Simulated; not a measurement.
# AlH4NS: rigid scan of one bond length, by script

Aim: a rigid scan of one bond length, for AlH4NS, run from a script.

All numbers are computed with the Python package of the program. Level of theory: MP2/cc-pVDZ.

## (1) The structure

Bond lengths: N1–Al2 1.866 Å, Al2–S3 2.243 Å, N1–H4 0.981 Å, N1–H5 1.093 Å, Al2–H6 1.610 Å, S3–H7 1.398 Å. Angles: N1–Al2–S3 117.9°, N1–Al2–H6 121.4°, S3–Al2–H6 120.7°, Al2–N1–H4 107.8°, Al2–N1–H5 107.3°, H4–N1–H5 107.6°, Al2–S3–H7 93.8°.

No structure file is read: the coordinates are typed or built in the script.

## (2) The code

scan_alh4ns.py

```python
'''Potential curve of AlH4NS along one bond.'''

import dft as az
import numpy as np

mol = (
    az.Crystal.molecule()
    .atom('N', (-1.1284, 0.2217, -0.912))
    .atom('Al', (0.3742, 0.4803, 0.1643))
    .atom('S', (2.1067, -0.9196, -0.0995))
    .atom('H', (-1.4993, -0.6625, -0.7033))
    .atom('H', (-1.8703, 0.9692, -0.6199))
    .atom('H', (0.4313, 1.6617, 1.2571))
    .atom('H', (1.6471, -1.8188, 0.8676))
)

symbols = [site.symbol for site in mol.cartesian_sites]
start = np.array([site.position_ang for site in mol.cartesian_sites])
axis = (start[5] - start[1]) / np.linalg.norm(start[5] - start[1])
moving = [5]
lengths, energies = [1.417, 1.482, 1.546, 1.61, 1.675, 1.739, 1.804, 1.9], []
for length in lengths:
    xyz = start.copy()
    xyz[moving] += (length - np.linalg.norm(start[5] - start[1])) * axis
    point = az.Crystal.molecule()
    for symbol, place in zip(symbols, xyz):
        point = point.atom(symbol, place.tolist())
    job = (
        point.calculation()
        .basis(gaussian='cc-pVDZ')
        .correlation('mp2')
    )
    rep = job.run().report
    energies.append(rep['free_energy_ev'])
    print(f'r = {length:6.3f} A  E = {energies[-1]:.5f} eV  <S^2> = {abs(rep["mean_field"]["state"]["spin_squared"]):.3f}')

# quartic fit about the minimum
fit = np.polynomial.Polynomial.fit(lengths, np.array(energies) - min(energies), 4).convert()
roots = [r.real for r in fit.deriv().roots() if abs(r.imag) < 1e-9 and fit.deriv(2)(r.real) > 0]
r_e = min(roots, key=lambda r: abs(r - lengths[int(np.argmin(energies))]))
print(f'minimum of the fit at {r_e:.4f} A, force constant {fit.deriv(2)(r_e):.2f} eV/A^2')
```

## (3) The input behind the calls

The engine receives this input (first run):

```yaml
crystal:
  periodic: [false, false, false]
  atoms:
    - { symbol: "N", position_ang: [-1.1284, 0.2217, -0.912] }
    - { symbol: Al, position_ang: [0.3742, 0.4803, 0.1643] }
    - { symbol: S, position_ang: [2.1067, -0.9196, -0.0995] }
    - { symbol: H, position_ang: [-1.4993, -0.6625, -0.7033] }
    - { symbol: H, position_ang: [-1.8703, 0.9692, -0.6199] }
    - { symbol: H, position_ang: [0.4244446443722086, 1.5198625720022279, 1.1258997788082232] }
    - { symbol: H, position_ang: [1.6471, -1.8188, 0.8676] }
basis:
  gaussian:
    orbitals: cc-pVDZ
correlation:
  method: mp2
```

## (4) Launch

On the command line:

```sh
$ python scan_alh4ns.py
```

Standard output:

```text
r =  1.417 A  E = -18956.79709 eV  <S^2> = 0.000
r =  1.482 A  E = -18956.95099 eV  <S^2> = 0.000
r =  1.546 A  E = -18957.01916 eV  <S^2> = 0.000
r =  1.610 A  E = -18957.02235 eV  <S^2> = 0.000
r =  1.675 A  E = -18956.97341 eV  <S^2> = 0.000
r =  1.739 A  E = -18956.88521 eV  <S^2> = 0.000
r =  1.804 A  E = -18956.76438 eV  <S^2> = 0.000
r =  1.900 A  E = -18956.54425 eV  <S^2> = 0.000
minimum of the fit at 1.5809 A, force constant 13.97 eV/A^2
```

It took 5 s on 1 thread of Intel Xeon Platinum 8488C (Sapphire Rapids), shared host; peak memory 0.19 GiB.

## (5) What changed from run to run

The engine's inputs for some of the other runs:

Run 2, against run 1:

```diff
@@ -9 +9 @@
-    - { symbol: H, position_ang: [0.4244446443722086, 1.5198625720022279, 1.1258997788082232] }
+    - { symbol: H, position_ang: [0.42674944457276864, 1.5675489285160915, 1.1700098604049305] }
```

Run 5, against run 1:

```diff
@@ -9 +9 @@
-    - { symbol: H, position_ang: [0.4244446443722086, 1.5198625720022279, 1.1258997788082232] }
+    - { symbol: H, position_ang: [0.4335929282452007, 1.7091407255495636, 1.3009828719151544] }
```

Run 6, against run 1:

```diff
@@ -9 +9 @@
-    - { symbol: H, position_ang: [0.4244446443722086, 1.5198625720022279, 1.1258997788082232] }
+    - { symbol: H, position_ang: [0.43586226998113675, 1.756093445809368, 1.3444143368719126] }
```

## (6) The runs side by side

From the records of these 8 runs:

```csv
run,distance (Å),energy from run 4 (eV),iterations in all,CPU time (s)
1,1.42,0.2253,11,0.56
2,1.48,0.0714,11,0.57
3,1.55,0.0032,11,0.57
4,1.61,0.0000,11,0.56
5,1.68,0.0489,11,0.56
6,1.74,0.1371,11,0.56
7,1.80,0.2580,11,0.56
8,1.90,0.4781,11,0.58
```

## (7) Results

```
                        quantity     value
bond length at the fit's minimum  1.5809 Å
                   runs compared         8
                 range of energy  0.478 eV
      lowest point, distance (Å)      1.61
```

In words: The curve has its lowest point inside the range, at 1.61. The ends stand 0.225 and 0.478 eV above it. Reading the output:
- The rest of the molecule is held rigid at a force-field or estimated start geometry, and the basis set is modest; single-reference methods fail as a bond breaks.
- The orbitals are restricted, so S² is zero by construction.
